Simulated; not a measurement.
Born–Oppenheimer molecular dynamics of CH2NSi (5 atoms, charge 0, multiplicity 2). It starts at the highest image of a converged band. Of that band: Neighbouring images differ by up to 1.3 eV, so the band resolves the path poorly. A vibrational analysis at the climbing image gives one clearly imaginary mode, 1871i cm⁻¹: a first-order saddle point.

Method: UKS B3LYP-D4/def2-SVP.

```json
{
  "ensemble": "NVE (velocity Verlet)",
  "time step": "0.5 fs",
  "steps asked": "200",
  "starting velocities drawn for": "300 K",
  "seed": "3571"
}
```

First frame:

```xyz
5
Properties=species:S:1:pos:R:3
N -0.298 0.762 -0.463
C 0.362 -0.221 0.149
Si 1.102 -1.655 0.760
H -0.647 -0.479 -0.561
H -0.520 1.593 0.115
```

**Question.** What does the run give?

**Answer.** All steps were run.

```
steps done                                               : 200
time covered                                             : 100 fs
mean temperature over the second half                    : 3002 K
spread of the potential energy over the second half      : 88.7 meV per atom
mean potential energy of the second half above the start : -210.1 meV per atom
```

The conserved energy stayed within 4.9 meV per atom of its start (net change 0.15 meV per atom), so there is no drift, though single steps change it by up to 28 meV in the whole system, a sign of fast motions only just resolved. The system heated up, since it started high on the potential surface and ran downhill. A run of 0.1 ps of so small a system gives no equilibrium averages.

**Question.** What happens to the structure?

**Answer.** The step under study would form C2–H4 and break N1–H4. These pairs go: C2–H4 1.26 → 2.01 Å, N1–H4 1.29 → 1.23 Å. In the last frame they stand as before the step (other bonds may differ from the relaxed reactants and products). These pairs come and go: their bonding changes 14 times, last at 100 of 100 fs, so the outcome isn't settled. It ends as one piece, CH2NSi. Pairs count as bonded within 1.25 times the sum of covalent radii (0.12 Å more for H–H). The details hang on the random start.

**Question.** How do temperature and energy run in time?

**Answer.** 
```csv
time (fs),T (K),potential energy less start (eV),conserved less start (meV/atom)
0.0,300,0.000,0.00
5.0,306,-0.001,0.18
10.0,3322,-1.172,0.06
15.0,3640,-1.295,-0.04
20.0,3091,-1.082,0.13
25.0,5346,-1.971,-2.83
30.0,1835,-0.594,0.24
35.0,2061,-0.697,-2.85
40.0,2594,-0.888,0.26
45.0,5622,-2.070,-1.29
50.0,3259,-1.153,-1.08
55.0,2566,-0.879,-0.05
60.0,3795,-1.360,-0.97
65.0,1349,-0.406,0.25
70.0,4681,-1.709,-1.94
75.0,2991,-1.043,0.13
80.0,3365,-1.198,-1.94
85.0,1636,-0.515,0.69
90.0,5118,-1.883,-2.93
95.0,3236,-1.141,-0.52
100.0,2795,-0.967,0.15
```

Time of the run: 7 min on 1 thread of Arm Neoverse V1, with other jobs on the host, peak memory 0.12 GiB.
